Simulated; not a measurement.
in.yaml

```yaml
crystal:
  periodic: [false, false, false]
  atoms:
    - {symbol: Al, position_ang: [0.000000, 0.000000, 0.000000]}
    - {symbol: As, position_ang: [0.000000, 0.000000, 2.305200]}
basis:
  gaussian: {orbitals: def2-SVPD}
correlation: {method: fic_mrcisd_q, electrons: valence, active_space: {window: {electrons: 6, orbitals: 6}}}
scf: {lower_state_search: off}
magnetization: {spin_polarized: true, initial_magnetization: 4}
```

```sh
$ dft run in.yaml --threads 1 --pin off --events-out ev --progress --plain --max-ram 2393MiB
```

Question: What does the program do with this input?

Answer: Refused. The input was made wrong on purpose (active space on unrestricted orbitals), so the run isn't a sound calculation of what was asked.
```
Error: invalid value for `correlation.active_space`: it starts from restricted Hartree–Fock orbitals; set hamiltonian.xc: hf without magnetization.spin_polarized
```

Run time: the calculation behind this (2 atoms in its input) lasted 0.03 s of wall time on one thread of Arm Neoverse V2. The host was shared, so the time is rough. The program was a development build.
